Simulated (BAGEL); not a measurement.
# doublet [C2HClF2]+ at 3 levels

We compute a comparison of 3 runs (UHF/STO-3G, ROHF/6-31G*, UHF/6-31G*) of doublet [C2HClF2]+. 

Program for the calculation: BAGEL 1.2.2.

1 further run of the same task is left out (set aside as unsound or not needed).

## (1) The system as given

[C2HClF2]+ has 6 atoms, charge +1, and is taken as a doublet. As SMILES of the parent species, `F/C=C(\F)Cl`. The shape is that of a PBE0-D4/def2-TZVP optimisation. That shape belongs to the parent species and isn't relaxed for this state.

Bond lengths: F1–C2 1.329 Å, C2–C3 1.324 Å, C3–F4 1.320 Å, C3–Cl5 1.701 Å, C2–H6 1.080 Å. Angles: F1–C2–C3 120.9°, C2–C3–F4 122.6°, C2–C3–Cl5 123.0°, F4–C3–Cl5 114.4°, F1–C2–H6 115.7°, C3–C2–H6 123.4°.

## (2) A single-point energy at UHF/STO-3G (density fitting with qzvpp-jkfit) (run 1)

input.json reads:

```json
{ "bagel": [

{
  "title": "molecule",
  "basis": "sto-3g",
  "df_basis": "qzvpp-jkfit",
  "angstrom": true,
  "geometry": [
    { "atom": "F", "xyz": [       0.146600,      -1.084800,       1.451900 ] },
    { "atom": "C", "xyz": [      -0.051300,       0.001600,       0.711600 ] },
    { "atom": "C", "xyz": [       0.060900,      -0.043500,      -0.606500 ] },
    { "atom": "F", "xyz": [       0.370700,      -1.149700,      -1.255800 ] },
    { "atom": "Cl", "xyz": [      -0.180800,       1.313400,      -1.603300 ] },
    { "atom": "H", "xyz": [      -0.304100,       0.899300,       1.256000 ] }
  ]
},

{
  "title": "uhf",
  "charge": 1,
  "nopen": 1
},

{
  "title": "print",
  "file": "orbitals.molden",
  "orbitals": true
}

]}
```

Run with:

```bash
$ BAGEL_NUM_THREADS=1 BAGEL input.json > input.out
```

Standard output:

```text
* using 1 threads per process

  ===============================================================
  ===============================================================

  *** Geometry ***

  { "atom" : "F", "xyz" : [      0.277034,     -2.049975,      2.743693 ] },
  { "atom" : "C", "xyz" : [     -0.096943,      0.003024,      1.344729 ] },
  { "atom" : "C", "xyz" : [      0.115084,     -0.082203,     -1.146119 ] },
  { "atom" : "F", "xyz" : [      0.700521,     -2.172618,     -2.373118 ] },
  { "atom" : "Cl", "xyz" : [     -0.341662,      2.481966,     -3.029798 ] },
  { "atom" : "H", "xyz" : [     -0.574666,      1.699431,      2.373496 ] },

  Number of auxiliary basis functions:      450

  Since a DF basis is specified, we compute 2- and 3-index integrals:
    o Being stored without compression. Storage requirement is 0.003 GB

  Number of basis functions:       30
  Number of electrons      :       48

    * METHOD: MOLECULE                             0.14

  *** Open-shell HF ***

  === Nuclear Repulsion ===
   213.8804704387

      * DIIS with orbital gradients will be used.

  === UHF iteration (sto-3g) ===
      0       -725.44314611          0.05861881           0.03
      1       -725.63815203          0.03235401           0.03
      2       -725.68745527          0.01574909           0.03
      3       -725.70166895          0.00143945           0.03
      4       -725.70207024          0.00033313           0.03
      5       -725.70209570          0.00014706           0.03
      6       -725.70210545          0.00005175           0.03
      7       -725.70210715          0.00002809           0.03
      8       -725.70210793          0.00001363           0.03
      9       -725.70210805          0.00000788           0.03
     10       -725.70210809          0.00000439           0.03
     11       -725.70210810          0.00000110           0.03
     12       -725.70210810          0.00000050           0.03
     13       -725.70210810          0.00000030           0.04
     14       -725.70210810          0.00000020           0.03
     15       -725.70210810          0.00000013           0.03
     16       -725.70210810          0.00000007           0.03
     17       -725.70210811          0.00000003           0.03
     18       -725.70210811          0.00000002           0.04
     19       -725.70210811          0.00000002           0.03
     20       -725.70210811          0.00000001           0.03
    * SCF iteration converged.

    * S^2 (UHF) is 0.7542

    * Permanent dipole moment:
           (    0.086932,    -0.038643,    -1.009805) a.u.

    * METHOD: UHF                                  0.79

    * METHOD: PRINT                                0.00

  ===============================================================
```

Wall time 1.1 s (1 thread of Arm Neoverse V1, shared host).

## (3) A single-point energy at ROHF/6-31G(d) (density fitting with qzvpp-jkfit, spherical functions) (run 2)

calc.json reads:

```json
{ "bagel": [

{
  "title": "molecule",
  "basis": "6-31gs.json",
  "df_basis": "qzvpp-jkfit",
  "angstrom": true,
  "geometry": [
    { "atom": "F", "xyz": [       0.146600,      -1.084800,       1.451900 ] },
    { "atom": "C", "xyz": [      -0.051300,       0.001600,       0.711600 ] },
    { "atom": "C", "xyz": [       0.060900,      -0.043500,      -0.606500 ] },
    { "atom": "F", "xyz": [       0.370700,      -1.149700,      -1.255800 ] },
    { "atom": "Cl", "xyz": [      -0.180800,       1.313400,      -1.603300 ] },
    { "atom": "H", "xyz": [      -0.304100,       0.899300,       1.256000 ] }
  ]
},

{ "title": "rohf", "charge": 1, "nopen": 1 },

{ "title": "print", "file": "orbitals.molden", "orbitals": true }

]}
```

The basis set 6-31G* is read from a file made from the Basis Set Exchange's data (not shown).

Run with:

```bash
$ BAGEL_NUM_THREADS=1 BAGEL calc.json > calc.out
```

Standard output:

```text
* using 1 threads per process

  ===============================================================
  ===============================================================

  *** Geometry ***

  { "atom" : "F", "xyz" : [      0.277034,     -2.049975,      2.743693 ] },
  { "atom" : "C", "xyz" : [     -0.096943,      0.003024,      1.344729 ] },
  { "atom" : "C", "xyz" : [      0.115084,     -0.082203,     -1.146119 ] },
  { "atom" : "F", "xyz" : [      0.700521,     -2.172618,     -2.373118 ] },
  { "atom" : "Cl", "xyz" : [     -0.341662,      2.481966,     -3.029798 ] },
  { "atom" : "H", "xyz" : [     -0.574666,      1.699431,      2.373496 ] },

  Number of auxiliary basis functions:      450

  Since a DF basis is specified, we compute 2- and 3-index integrals:
    o Being stored without compression. Storage requirement is 0.021 GB

  Number of basis functions:       76
  Number of electrons      :       48

    * METHOD: MOLECULE                             0.20

  *** Open-shell HF ***

  === Nuclear Repulsion ===
   213.8804704387

      * DIIS with orbital gradients will be used.

  === ROHF iteration (6-31gs.json) ===
      0       -734.02888929          0.04881414           0.10
      1       -734.14445535          0.03749875           0.10
      2       -734.20376064          0.02707187           0.10
      3       -734.26867825          0.00144774           0.10
      4       -734.26926016          0.00055712           0.10
      5       -734.26941395          0.00027460           0.10
      6       -734.26946632          0.00010104           0.10
      7       -734.26948441          0.00004216           0.10
      8       -734.26949017          0.00001872           0.10
      9       -734.26949147          0.00000847           0.10
     10       -734.26949231          0.00000429           0.10
     11       -734.26949252          0.00000166           0.10
     12       -734.26949264          0.00000096           0.10
     13       -734.26949269          0.00000050           0.10
     14       -734.26949267          0.00000020           0.10
     15       -734.26949268          0.00000013           0.10
     16       -734.26949268          0.00000004           0.10
     17       -734.26949268          0.00000002           0.10
     18       -734.26949268          0.00000001           0.10
    * SCF iteration converged.

    * S^2 (ROHF) is 0.7500

    * Permanent dipole moment:
           (    0.265548,    -0.893544,    -0.723452) a.u.

    * METHOD: ROHF                                 2.03

    * METHOD: PRINT                                0.01

  ===============================================================
```

Run time: 2.4 s. Hardware: 1 thread of Arm Neoverse V1, shared host; peak memory 0.1 GiB.

## (4) A single-point energy at UHF/6-31G(d) (density fitting with qzvpp-jkfit, spherical functions) (run 3)

hf.json reads:

```json
{ "bagel": [

{
  "title": "molecule",
  "basis": "6-31gs.json",
  "df_basis": "qzvpp-jkfit",
  "angstrom": true,
  "geometry": [
    { "atom": "F", "xyz": [       0.146600,      -1.084800,       1.451900 ] },
    { "atom": "C", "xyz": [      -0.051300,       0.001600,       0.711600 ] },
    { "atom": "C", "xyz": [       0.060900,      -0.043500,      -0.606500 ] },
    { "atom": "F", "xyz": [       0.370700,      -1.149700,      -1.255800 ] },
    { "atom": "Cl", "xyz": [      -0.180800,       1.313400,      -1.603300 ] },
    { "atom": "H", "xyz": [      -0.304100,       0.899300,       1.256000 ] }
  ]
},

{ "title": "uhf", "charge": 1, "nopen": 1 },

{ "title": "print", "file": "orbitals.molden", "orbitals": true }

]}
```

The basis set 6-31G* is read from a file made from the Basis Set Exchange's data (not shown).

Run with:

```bash
$ BAGEL_NUM_THREADS=1 BAGEL hf.json > hf.out
```

Standard output:

```text
* using 1 threads per process

  ===============================================================
  ===============================================================

  *** Geometry ***

  { "atom" : "F", "xyz" : [      0.277034,     -2.049975,      2.743693 ] },
  { "atom" : "C", "xyz" : [     -0.096943,      0.003024,      1.344729 ] },
  { "atom" : "C", "xyz" : [      0.115084,     -0.082203,     -1.146119 ] },
  { "atom" : "F", "xyz" : [      0.700521,     -2.172618,     -2.373118 ] },
  { "atom" : "Cl", "xyz" : [     -0.341662,      2.481966,     -3.029798 ] },
  { "atom" : "H", "xyz" : [     -0.574666,      1.699431,      2.373496 ] },

  Number of auxiliary basis functions:      450

  Since a DF basis is specified, we compute 2- and 3-index integrals:
    o Being stored without compression. Storage requirement is 0.021 GB

  Number of basis functions:       76
  Number of electrons      :       48

    * METHOD: MOLECULE                             0.20

  *** Open-shell HF ***

  === Nuclear Repulsion ===
   213.8804704387

      * DIIS with orbital gradients will be used.

  === UHF iteration (6-31gs.json) ===
      0       -734.02888929          0.04881414           0.10
      1       -734.14831431          0.03734369           0.10
      2       -734.20846953          0.02675892           0.10
      3       -734.27151951          0.00139204           0.10
      4       -734.27213537          0.00049495           0.10
      5       -734.27224058          0.00024620           0.10
      6       -734.27229448          0.00010511           0.10
      7       -734.27231106          0.00005600           0.10
      8       -734.27231645          0.00002839           0.10
      9       -734.27231858          0.00001209           0.10
     10       -734.27231894          0.00000593           0.10
     11       -734.27231900          0.00000305           0.10
     12       -734.27231901          0.00000166           0.10
     13       -734.27231902          0.00000096           0.10
     14       -734.27231902          0.00000044           0.10
     15       -734.27231902          0.00000021           0.10
     16       -734.27231902          0.00000013           0.10
     17       -734.27231902          0.00000006           0.10
     18       -734.27231902          0.00000004           0.10
     19       -734.27231902          0.00000002           0.10
     20       -734.27231902          0.00000001           0.10
     21       -734.27231902          0.00000000           0.10
    * SCF iteration converged.

    * S^2 (UHF) is 0.7563

    * Permanent dipole moment:
           (    0.266182,    -0.901266,    -0.708160) a.u.

    * METHOD: UHF                                  2.33

    * METHOD: PRINT                                0.02

  ===============================================================
```

Wall time 2.7 s (1 thread of Arm Neoverse V1, shared host); peak memory 0.1 GiB.

## (5) All runs side by side

```csv
run,level,energy (Eh),⟨S²⟩,wall time
1,UHF/STO-3G (density fitting with qzvpp-jkfit),-725.702108,0.754,1.1 s
2,"ROHF/6-31G* (density fitting with qzvpp-jkfit, spherical functions)",-734.269493,0.750,2.4 s
3,"UHF/6-31G* (density fitting with qzvpp-jkfit, spherical functions)",-734.272319,0.756,2.7 s
```

## (6) What came out

| quantity | value |
| --- | --- |
| run 3: total energy | -734.27232 Eh |
| run 3: ⟨S²⟩ | 0.756 |

What this shows: In run 1 the basis is minimal, so the values are rough. All runs together took 6.2 s, the longest 2.7 s.
